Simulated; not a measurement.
Structure relaxation of Ba2NF

The calculation used an electronic-structure code, DFT PBE, scalar-relativistic, plane waves, PAW. Cutoff 420 eV, Γ-centred k mesh, Gaussian smearing, no spin polarisation in the final step.

Ba2NF was placed on the MAX phase (211) structure type (P6_3/mmc, No. 194), with N in place of Al, F in place of C, Ba in place of Cr, at a guessed volume.

```xyz
8
Lattice="3.6027 0.0000 0.0000 -1.8014 3.1201 0.0000 0.0000 0.0000 16.1241" Properties=species:S:1:pos:R:3 pbc="T T T"
Ba    0.0000    2.0800    6.6754
Ba    1.8014    1.0400   14.7375
Ba    1.8014    1.0400    9.4487
Ba    0.0000    2.0800    1.3867
N     0.0000    2.0800   12.0931
N     1.8014    1.0400    4.0310
F     0.0000    0.0000    8.0621
F     0.0000    0.0000    0.0000
```

Cell and atoms relax at zero pressure; the relaxation can't lower the symmetry of the start. After a coarse first stage the cell is made exact in the group found at 0.06 Å.

Energies over the elements count from the elements' standard structures at the same level (F₂, N₂ as molecules), with no empirical corrections.

Task: Describe the relaxed structure.

Result: It keeps P6_3/mmc (No. 194), but not the shape of the type it started on. Conventional cell: a = 3.906 Å, c = 13.965 Å. Ba has 3 N at 2.74 Å, 3 F at 2.97 Å and 1 Ba at 3.13 Å; around N lie 6 Ba at 2.74 Å; around F lie 6 Ba at 2.97 Å.

```
Ba N F
1.0
     3.90630    0.00000    0.00000
    -1.95315    3.38295    0.00000
     0.00000    0.00000   13.96532
Ba N F
4 2 2
Direct
  0.33333 0.66667 0.36194
  0.66667 0.33333 0.86194
  0.66667 0.33333 0.63806
  0.33333 0.66667 0.13806
  0.33333 0.66667 0.75000
  0.66667 0.33333 0.25000
  0.00000 0.00000 0.50000
  0.00000 0.00000 0.00000
```

Task: What are its volume, energy, density and gap?

Result: The volume per atom is 23.07 Å³, the density is 5.54 g/cm³ and the energy over the elements is -1.644 eV/atom. The gap on the 12×12×2 mesh is 1.42 eV.

The final run used a 12×12×2 mesh on its 8-atom cell and 0.02 eV smearing. A later test with randomly moved atoms lowered the energy by 90 meV/atom on a coarse mesh, so it isn't stable against such moves and is likely a saddle point held by symmetry.

Cost: 7 runs of about 18 core-minutes in all, on Arm Neoverse V2 (shared hosts).